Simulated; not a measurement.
Reaction (isomerisation): `CCC(N)=O` → `COCC=N`

Computed with an electronic-structure code on PBE0-D4/def2-TZVP structures; ΔE is electronic, products minus reactants. CCSD(T)/CBS adds triple-zeta CCSD(T) − MP2 to the extrapolated MP2 energy (def2 sets, frozen cores). Functionals use def2-TZVPP. B3LYP here is the variant with VWN-RPA as its local correlation; programs differ in this. Each species was taken in one conformer, which may not be the lowest.

(1) Is it downhill or uphill in electronic energy at CCSD(T)/CBS, and by how much? (Best estimate.)

(2) What do these levels give: PBE-D4, r2SCAN-D4, B3LYP-D4, ωB97X-V, ωB97M-V, PBE, r2SCAN, PBE0, MP2/def2-TZVPP, MP2/def2-QZVPP, HF/CBS(def2), CCSD/CBS(def2)? (Best estimate.)

Largest T1 diagnostic among the species: 0.013.

Answers

(1) The calculation gave: Uphill: ΔE = +43.0 kcal/mol.

(2) Computed: PBE-D4 45.7, r2SCAN-D4 47.0, B3LYP-D4 44.1, ωB97X-V 44.7, ωB97M-V 44.6, PBE 45.7, r2SCAN 47.0, PBE0 46.4, MP2/def2-TZVPP 45.4, MP2/def2-QZVPP 45.8, HF/CBS(def2) 43.4, CCSD/CBS(def2) 43.0 kcal/mol.

From PBE to PBE0 (25 % exact exchange), in def2-TZVPP and without D4, ΔE moves by +0.7 kcal/mol.

Wall times of runs on species here (12 atoms): PBE-D4/def2-TZVPP single point (2 runs), 2.2 to 2.4 s each; CCSD(T)/def2-TZVPP single point (2 runs), 2.5 to 2.8 min each. They ran on 4 threads of Arm Neoverse V1. The hosts were shared, so the times are rough. The program was a development build.
